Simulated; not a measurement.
This script for a single point in a Gaussian basis of C₃H₅O₂ (charge +1), SMILES COCC#[O+] with the program through its Python package holds a mistake.

Script `run_energy.py`:
```python
"""Electronic structure of the C3H5O2(+) molecule."""

from pathlib import Path

import dft
from ase import Atoms

atoms = Atoms(["C", "O", "C", "C", "O", "H", "H", "H", "H", "H"], positions=[
    (-1.3484, 0.12, -0.3205),
    (-0.4654, -0.8035, 0.2789),
    (0.73, -0.1562, 0.6679),
    (1.7059, -0.1921, -0.4278),
    (2.4557, -0.2195, -1.2703),
    (-0.8773, 0.6295, -1.1907),
    (-1.7024, 0.8681, 0.4226),
    (-2.2366, -0.4302, -0.6934),
    (1.1613, -0.7109, 1.5264),
    (0.5772, 0.8949, 1.0069),
])
geometry = dft.Crystal.molecule_from_ase(atoms)

base = (
    geometry.calculation()
    .basis(gaussian="6-31G*")
    .functional("r2SCAN")
    .charge(1)
    .orbitals()
)
result = base.run(threads=1, backend="cpu", runs_dir="out")
rep = result.report

for key in ("converged", "energy_ev", "reference_energy_ev", "n_frozen", "n_occupied", "n_virtual"):
    print(f"{key:22s} {rep[key]}")

state = rep["mean_field"]["state"]
print(f"mean field: {state['energy']['hartree']:.7f} Ha, <S^2> = {abs(state['spin_squared']):.4f}, stability: {state.get('stability', {}).get('kind')}")

lines = Path(rep["orbitals_path"]).read_text().splitlines()
field_of = lambda key: [line.split("=")[1].strip() for line in lines if line.startswith(key)]
orbitals = [(27.211386 * float(e), s, float(n)) for e, s, n in zip(field_of("Ene="), field_of("Spin="), field_of("Occup="))]
homo = max(e for e, _, n in orbitals if n > 0.5)
lumo = min(e for e, _, n in orbitals if n < 0.5)
for e, spin, n in sorted(orbitals):
    if homo - 15 < e < lumo + 5:
        print(f"{spin:6s} {e:10.3f} eV  occupation {n:.0f}")
```

```console
$ python run_energy.py
converged              True
Traceback (most recent call last):
  File "run_energy.py", line 33, in <module>
    print(f"{key:22s} {rep[key]}")
                       ~~~^^^^^
KeyError: 'energy_ev'
```

Find the fault and give the corrected script.

The fault: the report has no such key (the free energy stands under free_energy_ev). The correction:

```diff
--- before
+++ after
@@ -31,3 +31,3 @@
 
-for key in ("converged", "energy_ev", "reference_energy_ev", "n_frozen", "n_occupied", "n_virtual"):
+for key in ("converged", "free_energy_ev", "reference_energy_ev", "n_frozen", "n_occupied", "n_virtual"):
     print(f"{key:22s} {rep[key]}")
```

The mended script runs so:

```console
$ python run_energy.py
converged              True
free_energy_ev         -7272.818818598455
reference_energy_ev    -7272.818818598455
n_frozen               0
n_occupied             [19, 19]
n_virtual              [66, 66]
mean field: -267.2711619 Ha, <S^2> = 0.0000, stability: minimum
Alpha     -27.314 eV  occupation 2
Alpha     -23.218 eV  occupation 2
Alpha     -21.580 eV  occupation 2
Alpha     -20.297 eV  occupation 2
Alpha     -20.070 eV  occupation 2
Alpha     -19.688 eV  occupation 2
Alpha     -18.436 eV  occupation 2
Alpha     -18.353 eV  occupation 2
Alpha     -16.358 eV  occupation 2
Alpha     -15.516 eV  occupation 2
Alpha     -13.978 eV  occupation 2
Alpha     -12.647 eV  occupation 2
Alpha      -9.605 eV  occupation 0
Alpha      -9.161 eV  occupation 0
Alpha      -4.807 eV  occupation 0
```

Caveats:
- Total energies depend on the basis set; only differences at equal settings carry meaning.
- The geometry is a force-field or estimated start, not a minimum of this method, and the basis set is short of its limit.
- Alpha marks a spatial orbital of a restricted run, filled by both spins.
- Levels such as HOMO and LUMO are orbital energies: with these approximate functionals they aren't the ionisation energy and electron affinity, and their gap isn't the fundamental gap.
- Wall time of the script: 3.9 s on 1 thread of Arm Neoverse V2, on a shared host, peak memory 0.2 GiB.
